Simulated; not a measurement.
# Group exchange: C2H6O + C3H7NO → CH5NO + C4H8O

Gas-phase species: C2H6O (dimethyl ether) `COC`, singlet; C3H7NO (propionamide) `CCC(N)=O`, singlet; CH5NO `CON`, singlet; C4H8O (2-butanone) `CCC(C)=O`, singlet. The partners trade CH3 for NH2: O–CH3 and C–NH2 bonds give way to O–NH2 and C–CH3.

Shapes, held fixed at every level: PBE0-D4/def2-TZVP. Flexible molecules stand in one conformer, not always the lowest. Programs: an electronic-structure code. Electronic energies: no zero-point or thermal term.

```
               level                    kind  ΔE (kJ/mol)  less CCSD(T)/CBS estimate core time (sum over the molecules)
   PBE-D4/def2-TZVPP                     GGA       +182.3                       -0.1                               35 s
 B3LYP-D4/def2-TZVPP           global hybrid       +185.7                       +3.3                               47 s
  PBE0-D4/def2-TZVPP           global hybrid       +188.8                       +6.4                               29 s
  wB97M-V/def2-TZVPP  range-separated hybrid       +184.6                       +2.2                              2 min
   B2PLYP/def2-TZVPP           double hybrid       +188.3                       +5.9                               60 s
      MP2/def2-TZVPP     perturbation theory       +192.2                       +9.8                                  –
CCSD(T)/CBS estimate   coupled cluster or CI       +182.4                        0.0                                  –
```

The highest level, CCSD(T)/CBS estimate, gives ΔE = +182.4 kJ/mol; the levels span +182.3 to +192.2. The column of differences is taken from that level and isn't an error. No measured value is set beside it here. The CBS estimate extrapolates MP2 from def2-TZVPP and def2-QZVPP and adds CCSD(T) − MP2 in the triple-zeta set, cores frozen. Core time is wall time times threads, on shared x86 and Arm servers, and rough.

Timing: 31 timed runs behind this (inputs of 8 to 13 atoms) took 1.1 s to 2.7 min of wall time each (median 3.9 s), on 2 to 4 threads of various AMD EPYC and Arm Neoverse processors, plus one NVIDIA H100 GPU for 2 of the runs. Among them: PBE-D4/def2-TZVPP single point (4 runs), 1.1 to 2.2 s each on 2 to 4 threads; CCSD(T)/def2-TZVPP single point (4 runs), 3.1 s to 2.7 min each on 2 to 4 threads, plus one NVIDIA H100 GPU for one of the runs. The times give a sense of scale, and aren't a controlled comparison. The hosts and some GPUs were shared, so the times are rough. The program was a development build.
